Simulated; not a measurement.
C4⁺. Total charge 1; doublet. Geometry r2SCAN-D4/def2-TZVP; atoms count from 1.

```xyz
4

C     1.0521    0.4328    0.0438
C    -1.1119   -0.4335    0.0619
C    -0.2666    0.7376   -0.2155
C     0.3264   -0.7369    0.1098
```

The charge 1 doublet is spin-contaminated (final ⟨S²⟩ up to 1.04, 0.75 for a pure state). The geometry of the doublet was relaxed on an unsound state (⟨S²⟩ 1.13, where a pure state has 0.75). The structure comes from a short search, and lower isomers may exist.

**Question.** Estimate the Mulliken populations from the PBE0/def2-TZVP orbitals of the program.

**Answer.** 
```tsv
atom	charge (e)	spin (α − β)
C1	0.32	0.79
C2	0.22	0.12
C3	0.23	0.04
C4	0.23	0.04
```
Mulliken values and Mayer orders depend strongly on the basis.

**Question.** Where does the spin sit?

**Answer.** Summed by element: C 1.00, of 1 unpaired in all. Largest on single atoms: C1 0.79, C2 0.12, C3 0.04.

**Question.** And the Mayer bond orders between bonded heavy atoms (over 0.3)?

**Answer.** C1–C3 1.32 (1.38 Å); C1–C4 1.32 (1.38 Å); C2–C3 0.99 (1.47 Å); C2–C4 0.99 (1.47 Å); C3–C4 0.96 (1.62 Å). Values over 0.3 also appear between atoms too far apart for a bond (C1–C2 0.39 at 2.33 Å); they arise where an orbital or an unpaired electron spreads over both atoms.
